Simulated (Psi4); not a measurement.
# BLYP/cc-pVTZ run of MgHSCl (SMILES [SH][Mg][Cl])

Aim: the vertical ionisation energy of MgHSCl at BLYP/cc-pVTZ, from 2 runs. 

Program for the calculation: Psi4 1.11.

4 further runs of the same task are left out: 2 that didn't finish, 2 set aside as unsound or not needed.

## (1) The structure to begin with

MgHSCl has 4 atoms, charge 0, and is taken as a singlet. SMILES: `[SH][Mg][Cl]`. The shape is that of a PBE0-D4/def2-TZVP optimisation.

Bond lengths: S1–Mg2 2.277 Å, Mg2–Cl3 2.177 Å, S1–H4 1.345 Å. Angles: S1–Mg2–Cl3 179.3°, Mg2–S1–H4 92.5°.

## (2) The energy at BLYP/cc-pVTZ

clhmgs.in

```
memory 1600 MB

molecule molecule1 {
  0 1
  S     -0.60433441     2.97121639    -0.97188615
  Mg    -0.45617989    -1.24003828    -0.10469083
  Cl    -0.35791413    -5.27460356     0.69636408
  H      1.52368617     3.42947497     0.34147351
  units bohr
  symmetry c1
  no_reorient
  no_com
}

set basis cc-pVTZ
set reference rks
set puream true
set e_convergence 1e-09
set d_convergence 1e-08
set scf_type pk
set dft_radial_points 99
set dft_spherical_points 590

e_tot = energy('blyp')
print_variables()
```

Started as:

```
$ psi4 -n 1 clhmgs.in clhmgs.out
```

clhmgs.out:

```text
[...]
  Running in c1 symmetry.
[...]
  Nuclear repulsion =  137.084831835941088
[...]
  Multiplicity = 1
[...]
  Nalpha       = 23
  Nbeta        = 23
[...]
    Number of basis functions: 116
[...]
   @RKS iter   1: -1059.02197814391843   -1.90381e-01   5.58035e-03 ADIIS/DIIS
[...]
   @RKS iter  12: -1059.23662372594822   -5.68434e-12   1.21475e-09 DIIS
[...]
    Orbital Energies [Eh]
    ---------------------
    Doubly Occupied:
       1A   -100.728172     2A    -88.128562     3A    -46.347840
       4A     -9.145076     5A     -7.661803     6A     -6.973016
       7A     -6.970409     8A     -6.970323     9A     -5.692548
      10A     -5.687996    11A     -5.684790    12A     -2.980910
      13A     -1.782106    14A     -1.781218    15A     -1.774990
      16A     -0.702741    17A     -0.636578    18A     -0.356676
      19A     -0.311047    20A     -0.268304    21A     -0.268056
      22A     -0.261429    23A     -0.223066
[...]
  @RKS Final Energy: -1059.23662372594822
   => Energetics <=
    Nuclear Repulsion Energy =            137.0848318359410882
    One-Electron Energy =               -1739.5112635387831688
    Two-Electron Energy =                 614.0066717600793709
    DFT Exchange-Correlation Energy =     -70.8168637831854255
    Empirical Dispersion Energy =           0.0000000000000000
    VV10 Nonlocal Energy =                  0.0000000000000000
    Total Energy =                      -1059.2366237259482205
[...]
 Multipole Moments:
 ------------------------------------------------------------------------------------
     Multipole            Electronic (a.u.)      Nuclear  (a.u.)        Total (a.u.)
 ------------------------------------------------------------------------------------
 L = 1.  Multiply by 2.5417464519 to convert [e a0] to [Debye]
 Dipole X            :         19.8939085          -19.7043633            0.1895452
 Dipole Y            :         53.8866273          -53.5797827            0.3068446
 Dipole Z            :          4.6956457           -4.6268055            0.0688403
 Magnitude           :                                                    0.3671784
[...]
```

Wall time 31 s (1 thread of AMD EPYC 7R43 (Zen 3), shared host); peak memory 1 GiB.

## (3) The doublet cation, same level

calc.dat

```
memory 1600 mb

molecule system {
  1 2
  S     -0.319800     1.572300    -0.514300
  Mg    -0.241400    -0.656200    -0.055400
  Cl    -0.189400    -2.791200     0.368500
  H      0.806300     1.814800     0.180700
  symmetry c1
  no_reorient
  no_com
}

set {
  basis cc-pVTZ
  reference uks
  puream true
  e_convergence 1e-09
  d_convergence 1e-08
  scf_type pk
  dft_radial_points 99
  dft_spherical_points 590
  maxiter 200
}

energy_value, wavefunction = energy("blyp", return_wfn=True)
print_variables()
```

Started as:

```
$ psi4 -i calc.dat -o calc.out -n 1
```

calc.out:

```text
[...]
  Running in c1 symmetry.
[...]
  Nuclear repulsion =  137.084831854786188
[...]
  Multiplicity = 2
[...]
  Nalpha       = 23
  Nbeta        = 22
[...]
    Number of basis functions: 116
[...]
   @UKS iter   1: -1058.76979869765364    6.17984e-02   4.15570e-03 ADIIS/DIIS
[...]
   @UKS iter  21: -1058.89285642268123   -9.09495e-13   6.29790e-10 DIIS
[...]
   @S^2 Observed:                7.529304393E-01
[...]
    Orbital Energies [Eh]
    ---------------------
    Alpha Occupied:
       1A   -100.944049     2A    -88.411286     3A    -46.568652
       4A     -9.358751     5A     -7.941741     6A     -7.188670
       7A     -7.185571     8A     -7.182164     9A     -5.974016
      10A     -5.969520    11A     -5.964262    12A     -3.200670
      13A     -2.001148    14A     -2.000962    15A     -1.995280
      16A     -0.910856    17A     -0.904495    18A     -0.604028
      19A     -0.521677    20A     -0.500781    21A     -0.496401
      22A     -0.477343    23A     -0.462823
    Alpha Virtual:
      24A     -0.276670    25A     -0.231160    26A     -0.213895
[...]
  @UKS Final Energy: -1058.89285642268123
   => Energetics <=
    Nuclear Repulsion Energy =            137.0848318547861879
    One-Electron Energy =               -1728.7613772419572342
    Two-Electron Energy =                 603.3252420358762720
    DFT Exchange-Correlation Energy =     -70.5415530713865309
    Empirical Dispersion Energy =           0.0000000000000000
    VV10 Nonlocal Energy =                  0.0000000000000000
    Total Energy =                      -1058.8928564226812341
[...]
 Multipole Moments:
 ------------------------------------------------------------------------------------
     Multipole            Electronic (a.u.)      Nuclear  (a.u.)        Total (a.u.)
 ------------------------------------------------------------------------------------
 L = 1.  Multiply by 2.5417464519 to convert [e a0] to [Debye]
 Dipole X            :         19.5094341          -19.7043633           -0.1949292
 Dipole Y            :         53.9552308          -53.5797828            0.3754480
 Dipole Z            :          4.3985363           -4.6268054           -0.2282691
 Magnitude           :                                                    0.4806927
[...]
```

Wall time 50 s (1 thread of AMD EPYC 7R43 (Zen 3), shared host); peak memory 1 GiB.

## (4) Results

At BLYP/cc-pVTZ:

```
                                          quantity           value
                      singlet MgHSCl: total energy  -1059.23662 Eh
                     singlet MgHSCl: dipole moment          0.93 D
                       singlet MgHSCl: HOMO energy        -6.07 eV
                       singlet MgHSCl: LUMO energy        -2.27 eV
                     singlet MgHSCl: HOMO–LUMO gap         3.80 eV
                      doublet cation: total energy  -1058.89286 Eh
doublet cation: HOMO energy (highest over α and β)       -12.49 eV
 doublet cation: LUMO energy (lowest over α and β)       -12.38 eV
                              doublet cation: ⟨S²⟩           0.753
vertical ionisation energy (to the doublet cation)        9.354 eV
```

In words: The vertical ionisation energy comes to 9.35 eV (216 kcal/mol). −ε(HOMO) before ionisation, 6.07 eV, is 3.28 eV below this ionisation energy.
